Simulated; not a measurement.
Born–Oppenheimer molecular dynamics of C$_{2}$H$_{4}$OS (8 atoms, charge 0, multiplicity 1). It starts at the highest image of a converged band, a first-order saddle point between two minima.

The calculation used RKS PBE-D4/def2-SVP.

```yaml
ensemble: NVE (velocity Verlet)
time_step: 0.5 fs
steps_asked: 200
starting_velocities_drawn_for: 300 K
seed: 10402
```

First frame:

```xyz
8
Properties=species:S:1:pos:R:3
S -1.660 0.648 -0.565
C 0.118 0.441 -0.402
C 0.825 -0.835 -0.148
O 0.579 0.517 1.004
H -1.992 -0.502 0.089
H 0.595 1.204 -1.050
H 1.539 0.073 0.821
H 0.089 -1.603 0.195
```

(1) How far do the bonds stretch over the last three quarters of this one trajectory? (Pairs bonded in most of those frames.)

## Answers

(1) 
| bond | mean (Å) | spread (Å) | shortest | longest |
| --- | --- | --- | --- | --- |
| S1–C2 | 1.811 | 0.039 | 1.75 | 1.87 |
| S1–H5 | 1.366 | 0.018 | 1.34 | 1.39 |
| C2–C3 | 1.475 | 0.015 | 1.44 | 1.50 |
| C2–O4 | 1.521 | 0.023 | 1.48 | 1.56 |
| C2–H6 | 1.113 | 0.025 | 1.08 | 1.15 |
| C3–H8 | 1.127 | 0.034 | 1.07 | 1.18 |
| O4–H7 | 0.987 | 0.004 | 0.98 | 0.99 |

Mean temperature of the second half: 271 K. The conserved energy stayed within 0.18 meV per atom of its start (net change 0.13 meV per atom), so the integration is sound. A run of 0.1 ps of so small a system gives no equilibrium averages. The orbitals stay closed-shell, which can raise the energy where a bond breaks towards radicals; this wasn't checked here.

Run time: 5.9 min on 1 thread of Arm Neoverse V2, on a shared host, peak memory 0.25 GiB.
